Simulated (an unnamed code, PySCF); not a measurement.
Gas-phase reaction (SMILES): CCNCC [N-ethylethanamine] + 2 C (CH4) + N (NH3) → 2 CC (C2H6) [ethane] + 2 CN (CH5N); bond separation energy.

Geometries: B3LYP-D3(BJ)/def2-TZVP minima from the unnamed code, one conformer each, not searched for the lowest. Valence correlation only, unless marked. Spin-orbit coupling is left out. Non-relativistic. CBS marks a two-point X^-3 extrapolation of the correlation energy; Hartree-Fock from the larger set. The bracket is a focal-point correction in the basis named. Thermal terms are rigid-rotor harmonic-oscillator values from B3LYP-D3(BJ) frequencies (unnamed code or PySCF) at 298.15 K and 1 atm. 1 Eh = 627.5095 kcal/mol.

```tsv
species	E, RI-MP2/CBS(cc-pVTZ,cc-pVQZ)+[CCSD(T)-MP2]/cc-pVTZ (unnamed code) (Eh)	E, PBE/def2-TZVPD (unnamed code) (Eh)	H - E (Eh)
CCNCC	-213.52558	-213.57215	0.15687
C (CH4)	-40.46125	-40.46301	0.04840
CC (C2H6)	-79.71807	-79.73096	0.07887
CN (CH5N)	-95.75026	-95.76633	0.06816
N (NH3)	-56.50668	-56.51037	0.03799
```

### Question
Work out ΔE and ΔH at 298.15 K at the first level, then ΔH at the second.

### Answer

1. ΔE = [2×(-79.71807) + 2×(-95.75026)] - [(-213.52558) + 2×(-40.46125) + (-56.50668)] = 0.01810 Eh = 11.4 kcal/mol at RI-MP2/CBS(cc-pVTZ,cc-pVQZ)+[CCSD(T)-MP2]/cc-pVTZ.
2. The terms H - E add up to 0.00240 Eh, so ΔH = (0.01810 + (0.00240))×627.5095 = 12.9 kcal/mol.
3. At PBE/def2-TZVPD the same steps give ΔE = 8.8 and ΔH = 10.3 kcal/mol, a shift of -2.6 from the first level.
4. Tabulated enthalpies of formation (CCNCC -17.3 kcal/mol, CRC Handbook; C (CH4) -17.8 kcal/mol, ATcT 1.112; CC (C2H6) -20.0 kcal/mol, ATcT 1.112; CN (CH5N) -5.0 kcal/mol, ATcT 1.112; N (NH3) -10.9 kcal/mol, ATcT 1.112) give ΔH = 13.8, so the errors are -0.9 and -3.5 kcal/mol; the tables hold anharmonic motion, scalar relativity, and any other conformers, which both levels lack, and core correlation, which the frozen-core level lacks. G2/97 and CRC values are older and not checked against later work.
